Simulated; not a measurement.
Program: an electronic-structure code. Geometries: PBE0-D4/def2-TZVP. ΔE: electronic, gas phase. CBS: MP2 limit from def2 TZ/QZ plus the TZ coupled-cluster correction, frozen cores. DFT in def2-TZVPP. Each species was taken in one conformer, which may not be the lowest.

`C#CC(C)(F)Cl` → `FC#CCCCl`  (isomerisation)

```
             level  ΔE (kcal/mol)
         r2SCAN-D4           15.2
               PBE           12.1
CCSD(T)/def2-TZVPP           15.2
    CCSD/CBS(def2)           14.6
```

Question: What does CCSD(T)/CBS give? (Estimate.)

Answer: the program gave: +15.4 kcal/mol. The listed levels differ from it by -0.2, -3.3, -0.2, -0.8 kcal/mol.

Largest T1 diagnostic among the species: 0.011.

The D4 term adds +1.1 kcal/mol with B3LYP and +0.5 kcal/mol with PBE0; it sums over pairs of atoms, weighted by their polarisabilities, and B3LYP, whose exchange is more repulsive, gets the larger term. In def2-TZVPP, CCSD(T) changes the Hartree–Fock value by +2.9 kcal/mol (the triples alone add +0.8 kcal/mol) and MP2 changes it by +3.4 kcal/mol.

B3LYP here is the variant with VWN-RPA as its local correlation; programs differ in this.

CCSD(T)/CBS has its own doubt, a few kJ/mol and more with outer-core shells, so smaller differences from it don't rank the levels.

Wall-clock times of runs on species here (10 atoms): PBE0-D4/def2-TZVPP single point (2 runs), 2.9 to 3 s each; CCSD(T)/def2-TZVPP single point (2 runs), 2.1 to 3 min each. They ran on 4 threads of Arm Neoverse V1 or Intel Xeon Platinum 8259CL. The hosts were shared, so the times are rough. The program was a development build.
